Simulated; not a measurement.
`C=CCSCC` + H₂O → ethanol + `C=CCS`  (formal hydrolysis of a C–S bond)

Computed with an electronic-structure code on PBE0-D4/def2-TZVP structures; ΔE is electronic, products minus reactants. CCSD(T)/CBS is the MP2 limit (def2-TZVPP, def2-QZVPP) plus CCSD(T) − MP2 in def2-TZVPP, frozen cores. This one scheme is used for every species. Functionals use def2-TZVPP. Each species was taken in one conformer, which may not be the lowest.

CCSD(T)/CBS gives +57.1 kJ/mol.

**Question.** Another level gave +46.3 kJ/mol. Which?
A. PBE-QIDH/def2-TZVPP
B. LC-ωPBE/def2-TZVPP
C. BHLYP/def2-TZVPP
D. r2SCAN/def2-TZVPP

**Answer.** D. r2SCAN 46.3, BHLYP 33.9, PBE-QIDH 51.8, LC-ωPBE 42.0 kJ/mol.

Largest T1 diagnostic among the species: 0.010.

The D4 term adds +14.0 kJ/mol with B3LYP and +8.2 kJ/mol with PBE0; it sums over pairs of atoms, weighted by their polarisabilities, and B3LYP, whose exchange is more repulsive, gets the larger term. Leaving LDA and LC-ωPBE aside and taking each functional with its dispersion term where it has one, the values, not all of them listed here, spread over 13.1 kJ/mol, from CAM-B3LYP-D4 to revPBE-D4. LDA lies +8.1 kJ/mol from PBE without D4.

B3LYP here is the variant with VWN-RPA as its local correlation; programs differ in this.

CCSD(T)/CBS has its own doubt, a few kJ/mol and more with outer-core shells, so smaller differences from it don't rank the levels.

Wall times of runs on species here (3 to 16 atoms): CCSD(T)/def2-QZVPP single point, 1.4 s on 2 threads; PBE0-D4/def2-TZVP vibrational analysis (4 runs), 0.8 s to 2.3 min each on 2 threads, plus one NVIDIA H100 GPU for one of the runs. The processor was AMD EPYC 7R13 (where recorded). Some hosts and some GPUs were shared, and the program was a development build.
